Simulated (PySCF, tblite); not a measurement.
# C4H12NP: changes of charge, part 3 of 4

tblite 0.8.0 and PySCF 2.14.0. Atoms count from 0. Earlier steps stand in the parts before.

### 16 Changes of charge: wB97X-D3(BJ)/ma-def2-TZVP

This step combines the energies above: geometries from PBE0-D3(BJ)/def2-SVP, zero-point and thermal terms from PBE0-D3(BJ)/def2-SVP.

The job: settings as JSON, then the geometry in Å.

```
{"job": {"kind": "rx", "dirs": [1], "geom": {"xc": "PBE0", "basis": "def2-SVP", "d3": "d3bj", "grid": 1}, "hess": 1, "level": {"xc": "wB97X", "basis": "ma-def2-TZVP", "d3": "d3bj", "solvents": ["acetonitrile"]}}, "charge": 0, "multiplicity": 1}
C      2.398843    -0.154266     0.506954
N      1.064498    -0.301100     1.007128
P     -0.233295    -0.050372     0.171255
C     -0.511524     1.642982    -0.480456
C     -1.652626    -0.383734     1.239048
C     -0.494615    -1.091557    -1.317160
H      2.666354     0.882073     0.204039
H      2.640420    -0.799150    -0.366832
H      3.125201    -0.431643     1.290878
H     -1.483741     1.744856    -0.985772
H      0.288706     1.891016    -1.194012
H     -0.455085     2.351102     0.359168
H     -1.588446     0.281480     2.111284
H     -2.606335    -0.229070     0.715094
H     -1.579152    -1.421825     1.591765
H      0.313649    -0.898486    -2.038624
H     -0.440184    -2.147654    -1.015290
H     -1.461451    -0.895512    -1.804623
```

Output (the driver's rows laid out field by field):

```text
ionisation and electron attachment, wB97X-D3(BJ)/ma-def2-TZVP // PBE0-D3(BJ)/def2-SVP

row 1
  change                  oxidation
  charge                  1
  multiplicity            2
  vertical_ev             7.5798
  vertical_s2             0.755
  formula                 C4H12NP
  smiles                  C[N][P+](C)(C)C
  kept                    yes
  pieces                  1
  point_group             C1
  adiabatic_electronic_ev 7.1203
  adiabatic_ev            7.1106
  free_energy_ev          7.091
  s2                      0.754
  bonds_moved             1 2 1.564 1.674; 2 3 1.836 1.795; 2 5 1.835 1.799; 0 1 1.433 1.416
  spin_on                 1 N 0.879
  charge_moved            1 N 0.454; 6 H 0.11
  vertical_back_ev        6.4854
  relaxation_parent_ev    0.6349
  relaxation_ion_ev       0.4595
  reorganisation_ev       1.0944
  solution                solvent acetonitrile, absolute_potential_v 5.1182, solvation_parent_kj -36.55, solvation_ion_kj -226.91
```

Run time: 34 min. Hardware: 1 thread of Arm Neoverse V2, shared host; peak memory 1.6 GiB.

Energy taken up on oxidation, or given off on reduction (eV; adiabatic with zero-point energy):

```
                    change          product  vertical  adiabatic  free energy  reorganisation  ⟨S²⟩
oxidation (multiplicity 2)  C[N][P+](C)(C)C      7.58       7.11         7.09            1.09  0.75
```

On oxidation to multiplicity 2 charge changes most on N1 (+0.45 e), H6 (+0.11 e); the spin sits on N1 (0.88); the bond N1–P2 goes from 1.564 to 1.674 Å; the absolute potential is 5.12 V in acetonitrile.

### 17 Single point (C₄H₁₂NP): wB97X-D3(BJ)/6-31+G*

Geometry: PBE0-D3(BJ)/def2-SVP.

The job, as its differences from that of step 16:

```diff
@@ -1,2 +1,2 @@
-{"job": {"kind": "rx", "dirs": [1], "geom": {"xc": "PBE0", "basis": "def2-SVP", "d3": "d3bj", "grid": 1}, "hess": 1, "level": {"xc": "wB97X", "basis": "ma-def2-TZVP", "d3": "d3bj", "solvents": ["acetonitrile"]}}, "charge": 0, "multiplicity": 1}
+{"job": {"kind": "sp", "xc": "wB97X", "basis": "6-31+G*", "d3": "d3bj", "grid": 3, "scf": {"level_shift": 0.3, "max_cycle": 100}}, "charge": 0, "multiplicity": 1}
 C      2.398843    -0.154266     0.506954
```

Log:

```text
final grid: 207256 points
cycle   1  E = -555.7440428311  dE =  8.131e-01  |g| = 6.489e-01  |ddm| = 3.751e+00
cycle   2  E = -555.8299844323  dE = -8.594e-02  |g| = 3.929e-01  |ddm| = 1.119e+00
cycle   3  E = -555.8617811278  dE = -3.180e-02  |g| = 7.817e-02  |ddm| = 2.892e-01
cycle   4  E = -555.8637717762  dE = -1.991e-03  |g| = 2.158e-02  |ddm| = 1.532e-01
cycle   5  E = -555.8640080073  dE = -2.362e-04  |g| = 6.954e-03  |ddm| = 7.854e-02
cycle   6  E = -555.8640485054  dE = -4.050e-05  |g| = 2.938e-03  |ddm| = 5.047e-02
cycle   7  E = -555.8640574165  dE = -8.911e-06  |g| = 1.404e-03  |ddm| = 3.046e-02
cycle   8  E = -555.8640597302  dE = -2.314e-06  |g| = 6.755e-04  |ddm| = 1.892e-02
cycle   9  E = -555.8640603437  dE = -6.136e-07  |g| = 3.202e-04  |ddm| = 1.109e-02
cycle  10  E = -555.8640604982  dE = -1.544e-07  |g| = 1.528e-04  |ddm| = 6.256e-03
cycle  11  E = -555.8640605340  dE = -3.582e-08  |g| = 7.220e-05  |ddm| = 3.333e-03
cycle  12  E = -555.8640605417  dE = -7.674e-09  |g| = 3.363e-05  |ddm| = 1.678e-03
level shift removed, Fock matrix diagonalised once more
converged SCF energy = -555.8640605417
```

It took 14 s on 1 thread of Arm Neoverse V2, shared host; peak memory 0.92 GiB.

### 18 Single point (C4H12NP+ (doublet)): wB97X-D3(BJ)/6-31+G*

Geometry: PBE0-D3(BJ)/def2-SVP, that of another charge or spin state.

The job, as its differences from that of step 17:

```diff
@@ -1,2 +1,2 @@
-{"job": {"kind": "sp", "xc": "wB97X", "basis": "6-31+G*", "d3": "d3bj", "grid": 3, "scf": {"level_shift": 0.3, "max_cycle": 100}}, "charge": 0, "multiplicity": 1}
+{"job": {"kind": "sp", "xc": "wB97X", "basis": "6-31+G*", "d3": "d3bj", "grid": 3, "scf": {"level_shift": 0.3, "max_cycle": 100}}, "charge": 1, "multiplicity": 2}
 C      2.398843    -0.154266     0.506954
```

Log:

```text
final grid: 207256 points
cycle   1  E = -555.4715375766  dE =  1.086e+00  |g| = 3.949e-01  |ddm| = 2.633e+00
cycle   2  E = -555.5695462628  dE = -9.801e-02  |g| = 1.477e-01  |ddm| = 6.636e-01
cycle   3  E = -555.5823877633  dE = -1.284e-02  |g| = 4.370e-02  |ddm| = 2.026e-01
cycle   4  E = -555.5850545677  dE = -2.667e-03  |g| = 2.623e-02  |ddm| = 9.511e-02
cycle   5  E = -555.5861158016  dE = -1.061e-03  |g| = 1.392e-02  |ddm| = 4.665e-02
cycle   6  E = -555.5866996894  dE = -5.839e-04  |g| = 7.751e-03  |ddm| = 3.764e-02
cycle   7  E = -555.5869086602  dE = -2.090e-04  |g| = 4.383e-03  |ddm| = 2.213e-02
cycle   8  E = -555.5869772342  dE = -6.857e-05  |g| = 2.413e-03  |ddm| = 1.369e-02
cycle   9  E = -555.5869985154  dE = -2.128e-05  |g| = 1.292e-03  |ddm| = 8.306e-03
cycle  10  E = -555.5870041373  dE = -5.622e-06  |g| = 6.903e-04  |ddm| = 4.285e-03
cycle  11  E = -555.5870056424  dE = -1.505e-06  |g| = 3.674e-04  |ddm| = 2.180e-03
cycle  12  E = -555.5870060432  dE = -4.008e-07  |g| = 2.072e-04  |ddm| = 1.020e-03
cycle  13  E = -555.5870061713  dE = -1.281e-07  |g| = 1.033e-04  |ddm| = 5.741e-04
cycle  14  E = -555.5870062051  dE = -3.378e-08  |g| = 4.947e-05  |ddm| = 2.859e-04
cycle  15  E = -555.5870062129  dE = -7.866e-09  |g| = 2.650e-05  |ddm| = 1.308e-04
level shift removed, Fock matrix diagonalised once more
converged SCF energy = -555.5870062129
```

Run time: 30 s. Hardware: 1 thread of Arm Neoverse V2, shared host; peak memory 0.95 GiB.

### 19 Single point (C₄H₁₂NP): wB97X-D3(BJ)/6-31+G*

Geometry: PBE0-D3(BJ)/def2-SVP, that of another charge or spin state.

The job: settings as JSON, then the geometry in Å.

```
{"job": {"kind": "sp", "xc": "wB97X", "basis": "6-31+G*", "d3": "d3bj", "grid": 3, "scf": {"level_shift": 0.3, "max_cycle": 100}}, "charge": 0, "multiplicity": 1}
C      2.333451    -0.335702     0.534513
N      1.123340     0.336249     0.834950
P     -0.330094     0.140771     0.027905
C     -0.773440     1.779466    -0.554072
C     -1.495690    -0.411848     1.275971
C     -0.306413    -1.018562    -1.347980
H      3.128260     0.424221     0.400662
H      2.328119    -1.023858    -0.326660
H      2.656865    -0.883720     1.442534
H     -1.783889     1.754815    -0.988937
H     -0.054472     2.110284    -1.317335
H     -0.747991     2.476065     0.295965
H     -1.468243     0.289466     2.122062
H     -2.507956    -0.441013     0.845585
H     -1.218127    -1.416398     1.626252
H      0.413939    -0.689315    -2.111238
H     -0.032052    -2.023371    -0.994543
H     -1.307497    -1.064564    -1.802988
```

Log:

```text
final grid: 207256 points
cycle   1  E = -555.6923246480  dE =  8.317e-01  |g| = 7.211e-01  |ddm| = 3.758e+00
cycle   2  E = -555.7946232256  dE = -1.023e-01  |g| = 4.603e-01  |ddm| = 1.793e+00
cycle   3  E = -555.8377998213  dE = -4.318e-02  |g| = 1.013e-01  |ddm| = 3.341e-01
cycle   4  E = -555.8407145015  dE = -2.915e-03  |g| = 2.510e-02  |ddm| = 1.951e-01
cycle   5  E = -555.8409980672  dE = -2.836e-04  |g| = 7.450e-03  |ddm| = 1.043e-01
cycle   6  E = -555.8410434142  dE = -4.535e-05  |g| = 3.115e-03  |ddm| = 7.559e-02
cycle   7  E = -555.8410535068  dE = -1.009e-05  |g| = 1.532e-03  |ddm| = 4.695e-02
cycle   8  E = -555.8410563424  dE = -2.836e-06  |g| = 7.631e-04  |ddm| = 3.042e-02
cycle   9  E = -555.8410571726  dE = -8.302e-07  |g| = 3.804e-04  |ddm| = 1.870e-02
cycle  10  E = -555.8410574066  dE = -2.340e-07  |g| = 1.943e-04  |ddm| = 1.078e-02
cycle  11  E = -555.8410574703  dE = -6.373e-08  |g| = 9.774e-05  |ddm| = 6.132e-03
cycle  12  E = -555.8410574858  dE = -1.546e-08  |g| = 4.844e-05  |ddm| = 3.211e-03
cycle  13  E = -555.8410574897  dE = -3.880e-09  |g| = 2.367e-05  |ddm| = 1.748e-03
level shift removed, Fock matrix diagonalised once more
converged SCF energy = -555.8410574897
```

It took 15 s on 1 thread of Arm Neoverse V2, shared host; peak memory 0.92 GiB.

### 20 Single point (C₄H₁₂NP+ (doublet), C[N][P+](C)(C)C): wB97X-D3(BJ)/6-31+G*

Geometry: PBE0-D3(BJ)/def2-SVP.

The job, as its differences from that of step 19:

```diff
@@ -1,2 +1,2 @@
-{"job": {"kind": "sp", "xc": "wB97X", "basis": "6-31+G*", "d3": "d3bj", "grid": 3, "scf": {"level_shift": 0.3, "max_cycle": 100}}, "charge": 0, "multiplicity": 1}
+{"job": {"kind": "sp", "xc": "wB97X", "basis": "6-31+G*", "d3": "d3bj", "grid": 3, "scf": {"level_shift": 0.3, "max_cycle": 100}}, "charge": 1, "multiplicity": 2}
 C      2.333451    -0.335702     0.534513
```

Log:

```text
final grid: 207256 points
cycle   1  E = -555.4933884884  dE =  1.031e+00  |g| = 3.904e-01  |ddm| = 2.617e+00
cycle   2  E = -555.5894024126  dE = -9.601e-02  |g| = 1.455e-01  |ddm| = 6.685e-01
cycle   3  E = -555.6017636975  dE = -1.236e-02  |g| = 4.202e-02  |ddm| = 1.919e-01
cycle   4  E = -555.6040342500  dE = -2.271e-03  |g| = 2.320e-02  |ddm| = 9.008e-02
cycle   5  E = -555.6047913854  dE = -7.571e-04  |g| = 1.113e-02  |ddm| = 4.445e-02
cycle   6  E = -555.6051112195  dE = -3.198e-04  |g| = 5.598e-03  |ddm| = 3.093e-02
cycle   7  E = -555.6052036003  dE = -9.238e-05  |g| = 2.745e-03  |ddm| = 1.716e-02
cycle   8  E = -555.6052259501  dE = -2.235e-05  |g| = 1.312e-03  |ddm| = 9.220e-03
cycle   9  E = -555.6052311162  dE = -5.166e-06  |g| = 6.002e-04  |ddm| = 5.048e-03
cycle  10  E = -555.6052321131  dE = -9.969e-07  |g| = 2.675e-04  |ddm| = 2.320e-03
cycle  11  E = -555.6052322945  dE = -1.814e-07  |g| = 1.160e-04  |ddm| = 9.739e-04
cycle  12  E = -555.6052323267  dE = -3.221e-08  |g| = 5.469e-05  |ddm| = 3.938e-04
cycle  13  E = -555.6052323339  dE = -7.195e-09  |g| = 2.551e-05  |ddm| = 1.838e-04
level shift removed, Fock matrix diagonalised once more
converged SCF energy = -555.6052323339
```

Wall time 27 s (1 thread of Arm Neoverse V2, shared host); peak memory 0.91 GiB.

### 21 Single point (C4H12NP): wB97X-D3(BJ)/6-31+G* in tetrahydrofuran

Geometry: PBE0-D3(BJ)/def2-SVP.

The job: settings as JSON, then the geometry in Å.

```
{"job": {"kind": "sp", "xc": "wB97X", "basis": "6-31+G*", "d3": "d3bj", "grid": 3, "solvent": "tetrahydrofuran", "scf": {"level_shift": 0.3, "max_cycle": 100}}, "charge": 0, "multiplicity": 1}
C      2.398843    -0.154266     0.506954
N      1.064498    -0.301100     1.007128
P     -0.233295    -0.050372     0.171255
C     -0.511524     1.642982    -0.480456
C     -1.652626    -0.383734     1.239048
C     -0.494615    -1.091557    -1.317160
H      2.666354     0.882073     0.204039
H      2.640420    -0.799150    -0.366832
H      3.125201    -0.431643     1.290878
H     -1.483741     1.744856    -0.985772
H      0.288706     1.891016    -1.194012
H     -0.455085     2.351102     0.359168
H     -1.588446     0.281480     2.111284
H     -2.606335    -0.229070     0.715094
H     -1.579152    -1.421825     1.591765
H      0.313649    -0.898486    -2.038624
H     -0.440184    -2.147654    -1.015290
H     -1.461451    -0.895512    -1.804623
```

Log:

```text
final grid: 207256 points
cycle   1  E = -555.7663238513  dE =  7.914e-01  |g| = 6.228e-01  |ddm| = 3.751e+00
cycle   2  E = -555.8483191754  dE = -8.200e-02  |g| = 3.536e-01  |ddm| = 9.647e-01
cycle   3  E = -555.8744603082  dE = -2.614e-02  |g| = 6.869e-02  |ddm| = 2.739e-01
cycle   4  E = -555.8762324762  dE = -1.772e-03  |g| = 2.135e-02  |ddm| = 1.482e-01
cycle   5  E = -555.8764951277  dE = -2.627e-04  |g| = 7.795e-03  |ddm| = 7.482e-02
cycle   6  E = -555.8765535446  dE = -5.842e-05  |g| = 3.605e-03  |ddm| = 4.895e-02
cycle   7  E = -555.8765687110  dE = -1.517e-05  |g| = 1.809e-03  |ddm| = 2.997e-02
cycle   8  E = -555.8765729624  dE = -4.251e-06  |g| = 8.713e-04  |ddm| = 1.868e-02
cycle   9  E = -555.8765740991  dE = -1.137e-06  |g| = 4.093e-04  |ddm| = 1.127e-02
cycle  10  E = -555.8765743555  dE = -2.564e-07  |g| = 1.908e-04  |ddm| = 6.279e-03
cycle  11  E = -555.8765744089  dE = -5.346e-08  |g| = 8.596e-05  |ddm| = 3.328e-03
cycle  12  E = -555.8765744196  dE = -1.072e-08  |g| = 3.992e-05  |ddm| = 1.697e-03
cycle  13  E = -555.8765744219  dE = -2.252e-09  |g| = 1.712e-05  |ddm| = 9.287e-04
level shift removed, Fock matrix diagonalised once more
converged SCF energy = -555.8765744219
```

Run time: 17 s. Hardware: 1 thread of Arm Neoverse V2, shared host; peak memory 1.1 GiB.

### 22 Single point (C₄H₁₂NP+ (doublet), C[N][P+](C)(C)C): wB97X-D3(BJ)/6-31+G* in tetrahydrofuran

Geometry: PBE0-D3(BJ)/def2-SVP.

The job: settings as JSON, then the geometry in Å.

```
{"job": {"kind": "sp", "xc": "wB97X", "basis": "6-31+G*", "d3": "d3bj", "grid": 3, "solvent": "tetrahydrofuran", "scf": {"level_shift": 0.3, "max_cycle": 100}}, "charge": 1, "multiplicity": 2}
C      2.333451    -0.335702     0.534513
N      1.123340     0.336249     0.834950
P     -0.330094     0.140771     0.027905
C     -0.773440     1.779466    -0.554072
C     -1.495690    -0.411848     1.275971
C     -0.306413    -1.018562    -1.347980
H      3.128260     0.424221     0.400662
H      2.328119    -1.023858    -0.326660
H      2.656865    -0.883720     1.442534
H     -1.783889     1.754815    -0.988937
H     -0.054472     2.110284    -1.317335
H     -0.747991     2.476065     0.295965
H     -1.468243     0.289466     2.122062
H     -2.507956    -0.441013     0.845585
H     -1.218127    -1.416398     1.626252
H      0.413939    -0.689315    -2.111238
H     -0.032052    -2.023371    -0.994543
H     -1.307497    -1.064564    -1.802988
```

Log:

```text
final grid: 207256 points
cycle   1  E = -555.5772808300  dE =  9.473e-01  |g| = 3.762e-01  |ddm| = 2.616e+00
cycle   2  E = -555.6680906191  dE = -9.081e-02  |g| = 1.358e-01  |ddm| = 6.254e-01
cycle   3  E = -555.6793064931  dE = -1.122e-02  |g| = 4.145e-02  |ddm| = 1.845e-01
cycle   4  E = -555.6815938192  dE = -2.287e-03  |g| = 2.266e-02  |ddm| = 8.501e-02
cycle   5  E = -555.6823654451  dE = -7.716e-04  |g| = 1.126e-02  |ddm| = 4.301e-02
cycle   6  E = -555.6826992449  dE = -3.338e-04  |g| = 5.699e-03  |ddm| = 3.123e-02
cycle   7  E = -555.6827934522  dE = -9.421e-05  |g| = 2.866e-03  |ddm| = 1.708e-02
cycle   8  E = -555.6828182691  dE = -2.482e-05  |g| = 1.363e-03  |ddm| = 9.708e-03
cycle   9  E = -555.6828240091  dE = -5.740e-06  |g| = 6.272e-04  |ddm| = 5.326e-03
cycle  10  E = -555.6828251153  dE = -1.106e-06  |g| = 2.844e-04  |ddm| = 2.399e-03
cycle  11  E = -555.6828253241  dE = -2.088e-07  |g| = 1.259e-04  |ddm| = 1.034e-03
cycle  12  E = -555.6828253640  dE = -3.982e-08  |g| = 6.266e-05  |ddm| = 4.329e-04
cycle  13  E = -555.6828253744  dE = -1.042e-08  |g| = 3.109e-05  |ddm| = 2.143e-04
cycle  14  E = -555.6828253777  dE = -3.301e-09  |g| = 1.942e-05  |ddm| = 1.043e-04
level shift removed, Fock matrix diagonalised once more
converged SCF energy = -555.6828253777
```

Run time: 30 s. Hardware: 1 thread of Arm Neoverse V2, shared host; peak memory 1.1 GiB.

### 23 Single point (C₄H₁₂NP): LDA/pcseg-2

Geometry: PBE0-D3(BJ)/def2-SVP.

The job: settings as JSON, then the geometry in Å.

```
{"job": {"kind": "sp", "xc": "LDA", "basis": "pcseg-2", "grid": 2}, "charge": 0, "multiplicity": 1}
C      2.398843    -0.154266     0.506954
N      1.064498    -0.301100     1.007128
P     -0.233295    -0.050372     0.171255
C     -0.511524     1.642982    -0.480456
C     -1.652626    -0.383734     1.239048
C     -0.494615    -1.091557    -1.317160
H      2.666354     0.882073     0.204039
H      2.640420    -0.799150    -0.366832
H      3.125201    -0.431643     1.290878
H     -1.483741     1.744856    -0.985772
H      0.288706     1.891016    -1.194012
H     -0.455085     2.351102     0.359168
H     -1.588446     0.281480     2.111284
H     -2.606335    -0.229070     0.715094
H     -1.579152    -1.421825     1.591765
H      0.313649    -0.898486    -2.038624
H     -0.440184    -2.147654    -1.015290
H     -1.461451    -0.895512    -1.804623
```

Log:

```text
coarse grid: 14472 points
cycle   1  E = -552.4284091757  dE =  3.861e-01  |g| = 8.973e-01  |ddm| = 3.184e+00
cycle   2  E = -551.6816709460  dE =  7.467e-01  |g| = 1.882e+00  |ddm| = 8.957e+00
cycle   3  E = -552.5633195287  dE = -8.816e-01  |g| = 5.246e-01  |ddm| = 8.597e+00
cycle   4  E = -552.6283834018  dE = -6.506e-02  |g| = 5.989e-02  |ddm| = 6.429e-01
cycle   5  E = -552.6290957805  dE = -7.124e-04  |g| = 2.508e-02  |ddm| = 9.423e-02
cycle   6  E = -552.6292448319  dE = -1.491e-04  |g| = 9.594e-03  |ddm| = 3.821e-02
cycle   7  E = -552.6292683189  dE = -2.349e-05  |g| = 1.691e-03  |ddm| = 1.229e-02
cycle   8  E = -552.6292689244  dE = -6.054e-07  |g| = 5.731e-04  |ddm| = 2.384e-03
final grid: 132216 points
cycle   9  E = -552.6300106823  dE = -1.356e-04  |g| = 4.429e-03  |ddm| = 7.476e-02
cycle  10  E = -552.6300035471  dE =  7.135e-06  |g| = 6.841e-03  |ddm| = 8.434e-03
cycle  11  E = -552.6300149682  dE = -1.142e-05  |g| = 1.232e-03  |ddm| = 5.956e-03
cycle  12  E = -552.6300152769  dE = -3.087e-07  |g| = 4.581e-04  |ddm| = 2.526e-03
cycle  13  E = -552.6300153238  dE = -4.694e-08  |g| = 6.657e-05  |ddm| = 7.840e-04
cycle  14  E = -552.6300153249  dE = -1.072e-09  |g| = 2.185e-05  |ddm| = 1.370e-04
converged SCF energy = -552.6300153249
```

It took 40 s on 1 thread of Arm Neoverse V2, shared host; peak memory 0.5 GiB.

### 24 Single point (C₄H₁₂NP+ (doublet)): LDA/pcseg-2

Geometry: PBE0-D3(BJ)/def2-SVP, that of another charge or spin state.

The job, as its differences from that of step 23:

```diff
@@ -1,2 +1,2 @@
-{"job": {"kind": "sp", "xc": "LDA", "basis": "pcseg-2", "grid": 2}, "charge": 0, "multiplicity": 1}
+{"job": {"kind": "sp", "xc": "LDA", "basis": "pcseg-2", "grid": 2}, "charge": 1, "multiplicity": 2}
 C      2.398843    -0.154266     0.506954
```

Log:

```text
final grid: 132216 points
cycle   1  E = -552.3480122309  dE =  1.138e-09  |g| = 6.127e-05  |ddm| = 9.133e-05
converged SCF energy = -552.3480122309
```

Run time: 1.7 min. Hardware: 1 thread of Arm Neoverse V2, shared host; peak memory 0.55 GiB.

### 25 Single point (C₄H₁₂NP): LDA/pcseg-2

Geometry: PBE0-D3(BJ)/def2-SVP, that of another charge or spin state.

The job: settings as JSON, then the geometry in Å.

```
{"job": {"kind": "sp", "xc": "LDA", "basis": "pcseg-2", "grid": 2}, "charge": 0, "multiplicity": 1}
C      2.333451    -0.335702     0.534513
N      1.123340     0.336249     0.834950
P     -0.330094     0.140771     0.027905
C     -0.773440     1.779466    -0.554072
C     -1.495690    -0.411848     1.275971
C     -0.306413    -1.018562    -1.347980
H      3.128260     0.424221     0.400662
H      2.328119    -1.023858    -0.326660
H      2.656865    -0.883720     1.442534
H     -1.783889     1.754815    -0.988937
H     -0.054472     2.110284    -1.317335
H     -0.747991     2.476065     0.295965
H     -1.468243     0.289466     2.122062
H     -2.507956    -0.441013     0.845585
H     -1.218127    -1.416398     1.626252
H      0.413939    -0.689315    -2.111238
H     -0.032052    -2.023371    -0.994543
H     -1.307497    -1.064564    -1.802988
```

Log:

```text
coarse grid: 14472 points
cycle   1  E = -552.3859059099  dE =  3.984e-01  |g| = 9.318e-01  |ddm| = 3.200e+00
cycle   2  E = -549.9310568300  dE =  2.455e+00  |g| = 2.617e+00  |ddm| = 2.306e+01
cycle   3  E = -552.4331835263  dE = -2.502e+00  |g| = 8.240e-01  |ddm| = 2.300e+01
cycle   4  E = -552.6031581591  dE = -1.700e-01  |g| = 1.042e-01  |ddm| = 1.002e+00
cycle   5  E = -552.6051945960  dE = -2.036e-03  |g| = 9.744e-02  |ddm| = 4.227e-01
cycle   6  E = -552.6073179695  dE = -2.123e-03  |g| = 2.607e-02  |ddm| = 1.622e-01
cycle   7  E = -552.6074959174  dE = -1.779e-04  |g| = 6.223e-03  |ddm| = 6.125e-02
cycle   8  E = -552.6075065538  dE = -1.064e-05  |g| = 1.747e-03  |ddm| = 1.014e-02
cycle   9  E = -552.6075072004  dE = -6.466e-07  |g| = 5.876e-04  |ddm| = 2.565e-03
final grid: 132216 points
cycle  10  E = -552.6089151379  dE = -1.366e-04  |g| = 5.586e-03  |ddm| = 7.472e-02
cycle  11  E = -552.6089010337  dE =  1.410e-05  |g| = 9.268e-03  |ddm| = 2.348e-02
cycle  12  E = -552.6089214446  dE = -2.041e-05  |g| = 2.454e-03  |ddm| = 2.100e-02
cycle  13  E = -552.6089228044  dE = -1.360e-06  |g| = 3.655e-04  |ddm| = 5.941e-03
cycle  14  E = -552.6089228359  dE = -3.153e-08  |g| = 7.005e-05  |ddm| = 8.081e-04
cycle  15  E = -552.6089228372  dE = -1.284e-09  |g| = 2.449e-05  |ddm| = 1.571e-04
converged SCF energy = -552.6089228372
```

Run time: 42 s. Hardware: 1 thread of Arm Neoverse V2, shared host; peak memory 0.55 GiB.

### 26 Single point (C4H12NP+ (doublet), C[N][P+](C)(C)C): LDA/pcseg-2

Geometry: PBE0-D3(BJ)/def2-SVP.

The job, as its differences from that of step 25:

```diff
@@ -1,2 +1,2 @@
-{"job": {"kind": "sp", "xc": "LDA", "basis": "pcseg-2", "grid": 2}, "charge": 0, "multiplicity": 1}
+{"job": {"kind": "sp", "xc": "LDA", "basis": "pcseg-2", "grid": 2}, "charge": 1, "multiplicity": 2}
 C      2.333451    -0.335702     0.534513
```

Log:

```text
final grid: 132216 points
cycle   1  E = -551.8923443184  dE =  3.905e-01  |g| = 9.943e-01  |ddm| = 1.365e+00
cycle   2  E = -547.1036388372  dE =  4.789e+00  |g| = 2.267e+00  |ddm| = 1.098e+01
cycle   3  E = -552.2685098774  dE = -5.165e+00  |g| = 3.701e-01  |ddm| = 1.098e+01
cycle   4  E = -552.3057838830  dE = -3.727e-02  |g| = 3.322e-01  |ddm| = 6.488e-01
cycle   5  E = -552.3595880123  dE = -5.380e-02  |g| = 8.774e-02  |ddm| = 2.825e-01
cycle   6  E = -552.3631497255  dE = -3.562e-03  |g| = 2.805e-02  |ddm| = 1.012e-01
cycle   7  E = -552.3635198548  dE = -3.701e-04  |g| = 8.612e-03  |ddm| = 3.178e-02
cycle   8  E = -552.3635521458  dE = -3.229e-05  |g| = 3.014e-03  |ddm| = 8.293e-03
cycle   9  E = -552.3635568013  dE = -4.656e-06  |g| = 7.219e-04  |ddm| = 3.221e-03
cycle  10  E = -552.3635570274  dE = -2.261e-07  |g| = 3.680e-04  |ddm| = 1.036e-03
cycle  11  E = -552.3635570945  dE = -6.709e-08  |g| = 9.620e-05  |ddm| = 3.705e-04
cycle  12  E = -552.3635570982  dE = -3.691e-09  |g| = 4.857e-05  |ddm| = 1.283e-04
converged SCF energy = -552.3635570982
```

Run time: 46 s. Hardware: 1 thread of Arm Neoverse V2, shared host; peak memory 0.55 GiB.

(Part 3 of 4 ends here.)
